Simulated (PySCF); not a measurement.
Isomers of C2H4O2. Isolated molecules, 0 K electronic values unless said otherwise. One relaxed conformer stands for each flexible species; it need not be the lowest. Strings in code marks are SMILES.

These are PySCF with PBE-D3(BJ)/def2-TZVP // PBE0-D3(BJ)/def2-TZVP values and carry that method's errors. 

| species | HOMO (eV) | HOMO–LUMO gap (eV) |
|---|---|---|
| `OC(=C)O` (O–C–O–H torsion -42°, O–C–O–H torsion -42°) | -5.44 | 5.17 |
| `O=C(C)O` (O–C–O–H torsion 0°) | -6.43 | 5.52 |
| `COC=O` (C–O–C–O torsion 0°) | -6.65 | 5.56 |
